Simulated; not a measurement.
Input file:

```yaml
crystal:
  periodic: [false, false, false]
  atoms:
    - {symbol: Al, position_ang: [0.000000, 0.000000, 2.184700]}
    - {symbol: S, position_ang: [0.000000, 0.000000, -0.009600]}
    - {symbol: Al, position_ang: [0.000000, 0.000000, -2.175100]}
basis:
  gaussian: {orbitals: 6-31G}
magnetization: {spin_polarized: false}
hamiltonian: {xc: {name: PBE0}}
correlation: {method: ccsd, electrons: outside_noble_gas}
```

```sh
$ dft run in.yaml --threads 1 --pin off --events-out ev --progress --plain --max-ram 2393MiB
```

The program prints:

```
416 factors; integrals over basis functions are off by at most 1.0e-4 eV
mean field evaluation 1: about -24016.2296 eV, gradient 2.3e1 eV
mean field evaluation 2: about -24016.2298 eV, gradient 2.3e1 eV
mean field evaluation 4: about -24018.1895 eV, gradient 7.0e-1 eV
mean field evaluation 8: about -24018.1930 eV, gradient 9.7e-3 eV
mean field -24018.19302124 eV, -882.6523134145 hartree, gradient 8.2e-6 eV, S^2 0.000000; 0 other end points of the search recorded, 0 dependent functions left out
15 core orbitals not correlated: weight in the atoms' cores, before any rotation towards them, 1.000 or more for the frozen orbitals, at most 0.000 for the correlated occupied ones
reference -23982.37823718 eV, -881.3361443767 hartree; 6, 6 occupied and 18, 18 virtual orbitals, 416 factors
second order -2.86776715 eV of doubles, -0.16075999 eV of singles
cycle   1  -3.32129800 eV  change   -3.0e-1 eV  update   9.9e-2
cycle   2  -3.55268285 eV  change   -2.3e-1 eV  update   3.8e-2
cycle   3  -3.63556489 eV  change   -8.3e-2 eV  update   1.6e-2
cycle   4  -3.63557659 eV  change   -1.2e-5 eV  update   3.2e-3
cycle   5  -3.63618136 eV  change   -6.0e-4 eV  update   5.6e-4
cycle   6  -3.63620021 eV  change   -1.9e-5 eV  update   2.2e-4
cycle   7  -3.63613099 eV  change    6.9e-5 eV  update   8.7e-5
cycle   8  -3.63614723 eV  change   -1.6e-5 eV  update   3.8e-5
cycle   9  -3.63615403 eV  change   -6.8e-6 eV  update   1.6e-5
cycle  10  -3.63614879 eV  change    5.2e-6 eV  update   4.2e-6
Total energy: -23986.01438597 eV, -881.4697703799 hartree
```

Ran on 1 thread of Arm Neoverse V1, shared host: 1.3 s wall, 0.08 GiB peak host memory.
